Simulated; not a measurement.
# HClF radical: a reaction over two bond lengths

A grid of calculations on the system FH + Cl, spin multiplicity 2, to see where the energy is lowest and how it rises around there.

Program: an electronic-structure code. Level of theory: UKS B3LYP-D4/def2-SVP. These are calculated values, not measurements.

## (1) Reference run: HClF radical, relaxed

The input, input.yaml:

```yaml
crystal:
  periodic: [false, false, false]
  atoms:
    - { symbol: H, position_ang: [-0.1205, -0.1131, 0.0884] }
    - { symbol: F, position_ang: [-0.9292, -0.8015, 0.6263] }
    - { symbol: Cl, position_ang: [1.0497, 0.9146, -0.7146] }
magnetization:
  spin_polarized: true
  initial_magnetization: 1
basis:
  gaussian: { orbitals: def2-SVP }
hamiltonian:
  xc: { name: B3LYP }
  dispersion: d4
output:
  forces: true
relax:
  f_tol: 0.02
  max_steps: 120
  constraints: [{ distance: [0, 2] }, { distance: [0, 1] }]
  escape_saddle: false
```

Run with:

```bash
dft run input.yaml --threads 1 --pin off --max-ram 2560MiB --backend cpu --events-out ev --progress --plain --runs-dir out
```

What it wrote, shortened:

```text
Warning: RAYON_NUM_THREADS=1 ignored (pool sized by the plan → 1); use --threads N
[...]
Functional definition: B3LYP
[...]
365 factors; integrals over basis functions are off by at most 1.1e-4 eV
[...]
mean field -15247.25720629 eV, -560.3263673692 hartree, gradient 6.0e-10 eV, S^2 0.751804; 7 other end points of the search recorded, 0 dependent functions left out
[...]
reference -15247.25733385 eV, -560.3263720567 hartree; 14, 13 occupied and 23, 24 virtual orbitals, 365 factors
relax step   1: F+E_penalty+E_count = -15247.28394910 eV  Δ(F+E_penalty+E_count) = +0.000e0 eV  max|allowed force component| = 2.553e-2 eV/Å  Δτ_max = 0.0000 Å  (381 SCF iters, accepted)
[...]
relax step   6: F+E_penalty+E_count = -15247.42779613 eV  Δ(F+E_penalty+E_count) = -7.960e-2 eV  max|allowed force component| = 1.331e-1 eV/Å  Δτ_max = 0.1828 Å  (58 SCF iters, accepted)
[...]
relax step   7: F+E_penalty+E_count = -15247.46196261 eV  Δ(F+E_penalty+E_count) = -3.417e-2 eV  max|allowed force component| = 1.086e-2 eV/Å  Δτ_max = 0.1183 Å  (45 SCF iters, accepted)
  distance H 0 - Cl 2 held at 1.752240 Å   reaction = +4.4353e-1 eV/Å
  distance H 0 - F 1 held at 1.190473 Å   reaction = +4.0940e0 eV/Å
367 factors; integrals over basis functions are off by at most 1.4e-4 eV
[...]
mean field -15247.43196191 eV, -560.3327895195 hartree, gradient 1.2e-5 eV, S^2 0.754755; 4 other end points of the search recorded, 0 dependent functions left out
[...]
reference -15247.43209207 eV, -560.3327943031 hartree; 14, 13 occupied and 23, 24 virtual orbitals, 367 factors
Total energy: -15247.46209277 eV, -560.3338968085 hartree
Atom 0 at     0.208834    -0.401391     0.313281 Å, force    -3.920395    -0.038623     0.032399 eV/Å
Atom 1 at    -0.974063    -0.506757     0.396219 Å, force     4.072031     0.373208    -0.293698 eV/Å
Atom 2 at     0.765229     0.908148    -0.709400 Å, force    -0.151636    -0.334586     0.261299 eV/Å
Dipole moment:     0.350942     0.005177    -0.004243 e Å
```

It took 19 s on 1 thread of Arm Neoverse V2, shared host; peak memory 0.11 GiB.

Relaxation path:

| step | energy from step 1 (eV) | largest force component (eV/Å) |
| --- | --- | --- |
| 1 | 0.0000 | 0.0255 |
| 2 | -0.0008 | 0.0558 |
| 3 | -0.0043 | 0.1066 |
| 4 | -0.0163 | 0.1527 |
| 5 | -0.0643 | 0.1572 |
| 6 | -0.1438 | 0.1331 |
| 7 | -0.1780 | 0.0109 |

## (2) Plan of the scan

- distance H1–Cl3 (bond that forms): 10 values from 1.197 to 2.997 Å
- distance H1–F2 (bond that breaks): 10 values from 0.819 to 2.019 Å

Relaxed at each point: all other coordinates. Energies count from a guessed transition structure relaxed with its forming and breaking bonds held. Points are written as (first, second).

Below, 3 of the grid's runs; all are launched alike.

## (3) The run at (2.997 Å, 1.542 Å)

The input, input.yaml:

```yaml
crystal:
  periodic: [false, false, false]
  atoms:
    - { symbol: H, position_ang: [0.214133, -1.053276, 0.822207] }
    - { symbol: F, position_ang: [-0.914067, -0.224405, 0.175752] }
    - { symbol: Cl, position_ang: [0.699932, 1.277683, -0.997859] }
magnetization:
  spin_polarized: true
  initial_magnetization: 1
basis:
  gaussian: { orbitals: def2-SVP }
hamiltonian:
  xc: { name: B3LYP }
  dispersion: d4
output:
  forces: true
relax:
  f_tol: 0.02
  max_steps: 50
  escape_saddle: false
  constraints: [{ distance: [0, 2] }, { distance: [0, 1] }]
```

Run with:

```bash
dft run input.yaml --threads 1 --pin off --max-ram 2560MiB --backend cpu --events-out ev --progress --plain --runs-dir out
```

What it wrote, shortened:

```text
Warning: RAYON_NUM_THREADS=1 ignored (pool sized by the plan → 1); use --threads N
[...]
Functional definition: B3LYP
[...]
366 factors; integrals over basis functions are off by at most 1.9e-4 eV
[...]
mean field -15245.00140965 eV, -560.2434683717 hartree, gradient 2.8e-5 eV, S^2 0.761081; 6 other end points of the search recorded, 0 dependent functions left out
[...]
reference -15245.00155892 eV, -560.2434738570 hartree; 14, 13 occupied and 23, 24 virtual orbitals, 366 factors
relax step   1: F+E_penalty+E_count = -15245.03409848 eV  Δ(F+E_penalty+E_count) = +0.000e0 eV  max|allowed force component| = 1.113e-2 eV/Å  Δτ_max = 0.0000 Å  (114 SCF iters, accepted)
  distance H 0 - Cl 2 held at 2.997000 Å   reaction = +9.7558e-2 eV/Å
  distance H 0 - F 1 held at 1.542001 Å   reaction = +5.6360e0 eV/Å
Total energy: -15245.03424774 eV, -560.2446751492 hartree
Atom 0 at     0.214133    -1.053276     0.822207 Å, force    -4.104966     3.109551    -2.425282 eV/Å
Atom 1 at    -0.914067    -0.224405     0.175752 Å, force     4.112429    -3.037113     2.368724 eV/Å
Atom 2 at     0.699932     1.277683    -0.997859 Å, force    -0.007463    -0.072439     0.056557 eV/Å
Dipole moment:     0.273201    -0.442535     0.345332 e Å
```

It took 1.6 s on 1 thread of Arm Neoverse V2, shared host; peak memory 0.093 GiB.

Energy on the map's scale: 234 kJ/mol.

## (4) The run at (2.512 Å, 0.896 Å)

The input, input.yaml:

```yaml
crystal:
  periodic: [false, false, false]
  atoms:
    - { symbol: H, position_ang: [-0.008082, -0.69341, 0.541386] }
    - { symbol: F, position_ang: [-0.857857, -0.469258, 0.366876] }
    - { symbol: Cl, position_ang: [0.865939, 1.16267, -0.908165] }
magnetization:
  spin_polarized: true
  initial_magnetization: 1
basis:
  gaussian: { orbitals: def2-SVP }
hamiltonian:
  xc: { name: B3LYP }
  dispersion: d4
output:
  forces: true
relax:
  f_tol: 0.02
  max_steps: 50
  escape_saddle: false
  constraints: [{ distance: [0, 2] }, { distance: [0, 1] }]
```

Run with:

```bash
dft run input.yaml --threads 1 --pin off --max-ram 2560MiB --backend cpu --events-out ev --progress --plain --runs-dir out
```

What it wrote, shortened:

```text
Warning: RAYON_NUM_THREADS=1 ignored (pool sized by the plan → 1); use --threads N
[...]
Functional definition: B3LYP
[...]
363 factors; integrals over basis functions are off by at most 2.8e-4 eV
[...]
mean field -15248.28607832 eV, -560.3641777188 hartree, gradient 4.1e-6 eV, S^2 0.751799; 3 other end points of the search recorded, 0 dependent functions left out
[...]
reference -15248.28621638 eV, -560.3641827925 hartree; 14, 13 occupied and 23, 24 virtual orbitals, 363 factors
relax step   1: F+E_penalty+E_count = -15248.31353910 eV  Δ(F+E_penalty+E_count) = +0.000e0 eV  max|allowed force component| = 6.499e-2 eV/Å  Δτ_max = 0.0000 Å  (80 SCF iters, accepted)
[...]
relax step   3: F+E_penalty+E_count = -15248.31854253 eV  Δ(F+E_penalty+E_count) = -1.005e-3 eV  max|allowed force component| = 3.785e-2 eV/Å  Δτ_max = 0.0657 Å  (40 SCF iters, accepted)
[...]
relax step   4: F+E_penalty+E_count = -15248.31972005 eV  Δ(F+E_penalty+E_count) = -1.178e-3 eV  max|allowed force component| = 1.891e-3 eV/Å  Δτ_max = 0.0247 Å  (51 SCF iters, accepted)
  distance H 0 - Cl 2 held at 2.512000 Å   reaction = -3.0569e-2 eV/Å
  distance H 0 - F 1 held at 0.896000 Å   reaction = -2.1234e0 eV/Å
363 factors; integrals over basis functions are off by at most 2.8e-4 eV
[...]
mean field -15248.29149168 eV, -560.3643766561 hartree, gradient 1.2e-5 eV, S^2 0.751818; 4 other end points of the search recorded, 0 dependent functions left out
[...]
reference -15248.29162988 eV, -560.3643817348 hartree; 14, 13 occupied and 23, 24 virtual orbitals, 363 factors
Total energy: -15248.31985825 eV, -560.3654191081 hartree
Atom 0 at    -0.009856    -0.722231     0.563888 Å, force     1.911258    -0.734806     0.572572 eV/Å
Atom 1 at    -0.820570    -0.421279     0.329397 Å, force    -1.922912     0.711330    -0.554238 eV/Å
Atom 2 at     0.830426     1.143512    -0.893188 Å, force     0.011654     0.023475    -0.018334 eV/Å
Dipole moment:     0.244785    -0.197736     0.154233 e Å
```

Run time: 5.3 s. Hardware: 1 thread of Arm Neoverse V2, shared host; peak memory 0.11 GiB.

Energy on the map's scale: −83 kJ/mol.

## (5) Grid point (1.312 Å, 1.254 Å)

The input, input.yaml:

```yaml
crystal:
  periodic: [false, false, false]
  atoms:
    - { symbol: H, position_ang: [0.245402, -0.228068, 0.177946] }
    - { symbol: F, position_ang: [-0.956127, -0.510669, 0.399263] }
    - { symbol: Cl, position_ang: [0.710722, 0.738738, -0.57711] }
magnetization:
  spin_polarized: true
  initial_magnetization: 1
basis:
  gaussian: { orbitals: def2-SVP }
hamiltonian:
  xc: { name: B3LYP }
  dispersion: d4
output:
  forces: true
relax:
  f_tol: 0.02
  max_steps: 50
  escape_saddle: false
  constraints: [{ distance: [0, 2] }, { distance: [0, 1] }]
```

Run with:

```bash
dft run input.yaml --threads 1 --pin off --max-ram 2560MiB --backend cpu --events-out ev --progress --plain --runs-dir out
```

What it wrote, shortened:

```text
Warning: RAYON_NUM_THREADS=1 ignored (pool sized by the plan → 1); use --threads N
[...]
Functional definition: B3LYP
[...]
367 factors; integrals over basis functions are off by at most 3.6e-4 eV
[...]
mean field -15247.21158696 eV, -560.3246908896 hartree, gradient 3.3e-5 eV, S^2 0.754500; 1 other end points of the search recorded, 0 dependent functions left out
[...]
reference -15247.21171065 eV, -560.3246954351 hartree; 14, 13 occupied and 23, 24 virtual orbitals, 367 factors
relax step   1: F+E_penalty+E_count = -15247.24302933 eV  Δ(F+E_penalty+E_count) = +0.000e0 eV  max|allowed force component| = 1.076e-1 eV/Å  Δτ_max = 0.0000 Å  (40 SCF iters, accepted)
[...]
relax step   2: F+E_penalty+E_count = -15247.24533657 eV  Δ(F+E_penalty+E_count) = -2.307e-3 eV  max|allowed force component| = 6.529e-2 eV/Å  Δτ_max = 0.0090 Å  (34 SCF iters, accepted)
[...]
relax step   3: F+E_penalty+E_count = -15247.24680932 eV  Δ(F+E_penalty+E_count) = -1.473e-3 eV  max|allowed force component| = 5.608e-3 eV/Å  Δτ_max = 0.0143 Å  (40 SCF iters, accepted)
  distance H 0 - Cl 2 held at 1.312001 Å   reaction = -2.5484e0 eV/Å
  distance H 0 - F 1 held at 1.254000 Å   reaction = -8.5854e-2 eV/Å
367 factors; integrals over basis functions are off by at most 3.6e-4 eV
[...]
mean field -15247.21552781 eV, -560.3248357132 hartree, gradient 1.8e-5 eV, S^2 0.754653; 4 other end points of the search recorded, 0 dependent functions left out
[...]
reference -15247.21565098 eV, -560.3248402395 hartree; 14, 13 occupied and 23, 24 virtual orbitals, 367 factors
Total energy: -15247.24693248 eV, -560.3259898136 hartree
Atom 0 at     0.229544    -0.214591     0.167433 Å, force    -0.896620    -1.830830     1.429850 eV/Å
Atom 1 at    -0.960284    -0.526410     0.411554 Å, force    -0.082483    -0.025868     0.020243 eV/Å
Atom 2 at     0.730737     0.741001    -0.578888 Å, force     0.979103     1.856698    -1.450093 eV/Å
Dipole moment:     0.252662     0.029555    -0.023219 e Å
```

Run time: 3.5 s. Hardware: 1 thread of Arm Neoverse V2, shared host; peak memory 0.1 GiB.

The steps of the relaxation:

| step | energy from step 1 (eV) | largest force component (eV/Å) |
| --- | --- | --- |
| 1 | 0.0000 | 0.1076 |
| 2 | -0.0023 | 0.0653 |
| 3 | -0.0038 | 0.0056 |

The bond:

| bond | before (Å) | after (Å) | change (Å) |
| --- | --- | --- | --- |
| H1–Cl3 | 1.312 | 1.312 | -0.000 |

On the map this point reads 21 kJ/mol.

## (6) The map

100 points were computed. Energies in kJ/mol, from a guessed transition structure relaxed with its forming and breaking bonds held:

| distance H1–F2 (bond that breaks) (Å) ↓, distance H1–Cl3 (bond that forms) (Å) → | 1.197 | 1.312 | 1.472 | 1.653 | 1.850 | 2.060 | 2.281 | 2.512 | 2.751 | 2.997 |
| --- | --- | --- | --- | --- | --- | --- | --- | --- | --- | --- |
| 2.019 | 37 | 21 | 55 | 124 | 205 | 281 | 342 | 376 | 389 | 394 |
| 1.855 | 39 | 22 | 53 | 119 | 194 | 262 | 313 | 341 | 353 | 358 |
| 1.695 | 43 | 22 | 49 | 107 | 173 | 230 | 269 | 291 | 302 | 306 |
| 1.542 | 48 | 22 | 40 | 88 | 140 | 181 | 208 | 223 | 231 | 234 |
| 1.395 | 57 | 21 | 26 | 57 | 92 | 118 | 134 | 142 | 147 | 149 |
| 1.254 | 71 | 21 | 6 | 17 | 33 | 45 | 53 | 57 | 60 | 62 |
| 1.123 | 95 | 26 | −14 | −25 | −25 | −23 | −21 | −20 | −18 | −17 |
| 1.002 | 140 | 48 | −18 | −50 | −65 | −71 | −73 | −74 | −73 | −72 |
| 0.896 | 220 | 104 | 13 | −38 | −64 | −76 | −81 | −83 | −83 | −81 |
| 0.819 | 325 | 190 | 81 | 18 | −16 | −32 | −39 | −42 | −42 | −41 |

On the same grid, dipole moment (D):

| distance H1–F2 (bond that breaks) (Å) ↓, distance H1–Cl3 (bond that forms) (Å) → | 1.197 | 1.312 | 1.472 | 1.653 | 1.850 | 2.060 | 2.281 | 2.512 | 2.751 | 2.997 |
| --- | --- | --- | --- | --- | --- | --- | --- | --- | --- | --- |
| 2.019 | 1.88 | 1.90 | 1.94 | 1.99 | 2.07 | 2.19 | 2.21 | 2.03 | 2.06 | 2.24 |
| 1.855 | 1.65 | 1.69 | 1.74 | 1.83 | 1.96 | 2.13 | 2.23 | 2.23 | 2.33 | 2.56 |
| 1.695 | 1.45 | 1.49 | 1.58 | 1.71 | 1.90 | 2.11 | 2.29 | 2.42 | 2.58 | 2.86 |
| 1.542 | 1.28 | 1.35 | 1.47 | 1.64 | 1.87 | 2.08 | 2.27 | 2.47 | 2.70 | 3.00 |
| 1.395 | 1.17 | 1.26 | 1.42 | 1.62 | 1.83 | 2.00 | 2.16 | 2.34 | 2.59 | 2.84 |
| 1.254 | 1.11 | 1.23 | 1.41 | 1.61 | 1.76 | 1.88 | 2.00 | 2.20 | 2.45 | 2.65 |
| 1.123 | 1.06 | 1.21 | 1.41 | 1.58 | 1.68 | 1.75 | 1.84 | 2.05 | 2.28 | 2.46 |
| 1.002 | 0.97 | 1.16 | 1.36 | 1.51 | 1.58 | 1.58 | 1.66 | 1.85 | 2.09 | 2.23 |
| 0.896 | 0.85 | 1.05 | 1.25 | 1.40 | 1.47 | 1.46 | 1.50 | 1.68 | 1.89 | 2.02 |
| 0.819 | 0.73 | 0.93 | 1.14 | 1.30 | 1.39 | 1.34 | 1.39 | 1.57 | 1.75 | 1.87 |

## (7) Summary of results

```
               quantity                                                                               value
           lowest point                                                      (2.512 Å, 0.896 Å), −83 kJ/mol
 highest computed point                                     (2.997 Å, 2.019 Å), 477 kJ/mol above the lowest
      dipole moment (D)  0.73 at (1.197 Å, 0.819 Å) to 3.00 at (2.997 Å, 1.542 Å); 1.68 at the lowest point
time for the whole task                                                      7 min on 1 thread, shared host
```

The lowest computed point is at (2.512 Å, 0.896 Å), −83 kJ/mol from a guessed transition structure relaxed with its forming and breaking bonds held. The highest computed point, (2.997 Å, 2.019 Å), lies 477 kJ/mol above the lowest. Two valleys reach the map's edge, at (1.312 Å, 2.019 Å) and at (2.997 Å, 0.896 Å). 
